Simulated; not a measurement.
# CH6N2OS: rigid torsion scan

The task is a rigid torsion scan, for CH6N2OS. SMILES: NC(N)(O)S.

All numbers are computed with the Python package of the program. Level of theory: r2SCAN0/def2-SVP.

## 1. Starting point

Bond lengths: N1–C2 1.355 Å, C2–N3 1.390 Å, C2–O4 1.444 Å, C2–S5 1.781 Å, N1–H6 1.024 Å, N1–H7 1.063 Å, N3–H8 0.955 Å, N3–H9 1.008 Å, O4–H10 0.951 Å, S5–H11 1.357 Å. Angles: N1–C2–N3 101.5°, N1–C2–O4 111.1°, N1–C2–S5 112.5°, N3–C2–O4 107.2°, N3–C2–S5 111.2°, O4–C2–S5 112.6°, C2–N1–H6 109.3°, C2–N1–H7 104.5°, H6–N1–H7 99.5°, C2–N3–H8 108.0°, C2–N3–H9 108.2°, H8–N3–H9 105.3°, C2–O4–H10 99.3°, C2–S5–H11 92.8°.

The script holds or builds the structure itself.

## 2. The code

run_torsion.py

```python
"""Rigid torsion scan of CH6N2OS."""

import logging
import sys

import dft as az
from ase import Atoms

logging.basicConfig(stream=sys.stdout, format="%(levelname)s:%(name)s:%(message)s")
log = logging.getLogger("ch6n2os")
log.setLevel(logging.INFO)


def main() -> None:
    atoms = Atoms(["N", "C", "N", "O", "S", "H", "H", "H", "H", "H", "H"], positions=[
        [-1.0046, 0.5982, 0.3077],
        [0.1446, 0.1165, -0.2251],
        [0.5716, -0.7516, 0.7733],
        [1.1397, 1.1559, -0.3423],
        [-0.1254, -0.7485, -1.7585],
        [-0.7867, 1.1346, 1.1518],
        [-1.2842, 1.3944, -0.3389],
        [-0.1711, -1.2937, 1.0297],
        [1.2408, -1.3892, 0.3709],
        [1.6766, 0.9413, 0.4122],
        [-1.336, -1.2148, -1.3603],
    ])

    # start the scan from a relaxed geometry
    first = (
        az.Crystal.molecule_from_ase(atoms).calculation()
        .basis(gaussian="def2-SVP")
        .functional("r2scan0")
        .relax(force_tolerance=0.02, max_steps=80)
    )
    atoms.positions = first.run(threads=1, pin="off").report["positions_ang"]

    start = atoms.get_dihedral(0, 1, 3, 9)
    energies = {}
    for turn in range(0, 360, 40):
        turned = atoms.copy()
        turned.set_dihedral(0, 1, 3, 9, start + turn, indices=[3, 9])
        base = az.Crystal.molecule_from_ase(turned).calculation()
        base = base.basis(gaussian="def2-SVP")
        base = base.functional("r2scan0")
        energies[round((start + turn) % 360)] = base.run(threads=1, pin="off").report["free_energy_ev"]
    floor = min(energies.values())
    log.info("dihedral N0-C1-O3-H9 (deg)   E - E(min) (kJ/mol)")
    for angle, e in sorted(energies.items()):
        log.info(f"{angle:8d} {96.485332 * (e - floor):14.3f}  " + "#" * int(30 * (e - floor) / max(max(energies.values()) - floor, 1e-9)))


if __name__ == "__main__":
    main()
```

## 3. What the engine is handed

The package turns the script's settings into the engine's input (first run):

```yaml
crystal:
  periodic: [false, false, false]
  atoms:
    - { symbol: "N", position_ang: [-1.0046, 0.5982, 0.3077] }
    - { symbol: C, position_ang: [0.1446, 0.1165, -0.2251] }
    - { symbol: "N", position_ang: [0.5716, -0.7516, 0.7733] }
    - { symbol: O, position_ang: [1.1397, 1.1559, -0.3423] }
    - { symbol: S, position_ang: [-0.1254, -0.7485, -1.7585] }
    - { symbol: H, position_ang: [-0.7867, 1.1346, 1.1518] }
    - { symbol: H, position_ang: [-1.2842, 1.3944, -0.3389] }
    - { symbol: H, position_ang: [-0.1711, -1.2937, 1.0297] }
    - { symbol: H, position_ang: [1.2408, -1.3892, 0.3709] }
    - { symbol: H, position_ang: [1.6766, 0.9413, 0.4122] }
    - { symbol: H, position_ang: [-1.336, -1.2148, -1.3603] }
basis:
  gaussian:
    orbitals: def2-SVP
hamiltonian:
  xc: r2scan0
relax:
  f_tol: 0.02
  max_steps: 80
```

## 4. The run

Started as:

```bash
python run_torsion.py
```

The log of the run:

```text
INFO:ch6n2os:dihedral N0-C1-O3-H9 (deg)   E - E(min) (kJ/mol)
INFO:ch6n2os:       6         18.209  ##############################
INFO:ch6n2os:      46          8.353  #############
INFO:ch6n2os:      86          0.000
INFO:ch6n2os:     126          8.251  #############
INFO:ch6n2os:     166         14.376  #######################
INFO:ch6n2os:     206         16.703  ###########################
INFO:ch6n2os:     246         17.228  ############################
INFO:ch6n2os:     286          7.352  ############
INFO:ch6n2os:     326         13.572  ######################
```

It took 2.3 min on 1 thread of Arm Neoverse V1, shared host; peak memory 0.32 GiB.

## 5. How the relaxation of run 0 went

The steps of the relaxation:

```csv
step,E - E(step 1) (eV),largest force component (eV/Å)
1,0.0000,4.1414
2,-0.6933,1.2147
3,-0.7738,0.5514
4,-0.7912,0.2330
5,-0.7941,0.2628
6,-0.8012,0.1644
7,-0.8017,0.0454
8,-0.8019,0.0105
```

Step 1 is the start.

Before: Bond lengths: N1–C2 1.355 Å, C2–N3 1.390 Å, C2–O4 1.444 Å, C2–S5 1.781 Å, N1–H6 1.024 Å, N1–H7 1.063 Å, N3–H8 0.955 Å, N3–H9 1.008 Å, O4–H10 0.951 Å, S5–H11 1.357 Å. Angles: N1–C2–N3 101.5°, N1–C2–O4 111.1°, N1–C2–S5 112.5°, N3–C2–O4 107.2°, N3–C2–S5 111.2°, O4–C2–S5 112.6°, C2–N1–H6 109.3°, C2–N1–H7 104.5°, H6–N1–H7 99.5°, C2–N3–H8 108.0°, C2–N3–H9 108.2°, H8–N3–H9 105.3°, C2–O4–H10 99.3°, C2–S5–H11 92.8°.

After: Bond lengths: N1–C2 1.426 Å, C2–N3 1.424 Å, C2–O4 1.397 Å, C2–S5 1.862 Å, N1–H6 1.016 Å, N1–H7 1.012 Å, N3–H8 1.012 Å, N3–H9 1.013 Å, O4–H10 0.962 Å, S5–H11 1.344 Å. Angles: N1–C2–N3 107.3°, N1–C2–O4 116.1°, N1–C2–S5 108.1°, N3–C2–O4 108.1°, N3–C2–S5 116.1°, O4–C2–S5 101.5°, C2–N1–H6 109.3°, C2–N1–H7 109.8°, H6–N1–H7 108.7°, C2–N3–H8 110.8°, C2–N3–H9 110.4°, H8–N3–H9 108.7°, C2–O4–H10 105.5°, C2–S5–H11 94.3°.

Run 0 is this relaxation; the runs after it count from 1.

## 6. The runs side by side

From the records of these 9 runs:

| run | turn (°) | energy from run 1 (eV) | SCF cycles | CPU time (s) |
| --- | --- | --- | --- | --- |
| 1 | 0 | 0.0000 | 16 | 6.2 |
| 2 | 40 | 0.0855 | 16 | 6.3 |
| 3 | 80 | 0.1490 | 16 | 6.3 |
| 4 | 120 | 0.1731 | 16 | 6.5 |
| 5 | 160 | 0.1786 | 16 | 6.2 |
| 6 | 200 | 0.0762 | 15 | 6.3 |
| 7 | 240 | 0.1407 | 16 | 6.3 |
| 8 | 280 | 0.1887 | 16 | 6.6 |
| 9 | 320 | 0.0866 | 16 | 6.4 |

## 7. Results

```
              quantity     value
         runs compared         9
       range of energy  0.189 eV
lowest point, turn (°)         0
```

What this shows: The lowest point lies at a turn of 0°, the highest 0.189 eV (18.2 kJ/mol) above it at 280°. The grid can miss the true lowest and highest points, and the rest of the molecule is held rigid. Run 0: After 7 moves the largest shift is 0.236 Å, of atom 4 (O). The scan is rigid and the energies are electronic, in a modest basis. With rigid groups the curve can differ much from the relaxed path, the start wasn't checked as a minimum of this torsion, and equivalent turns needn't return to the same energy.
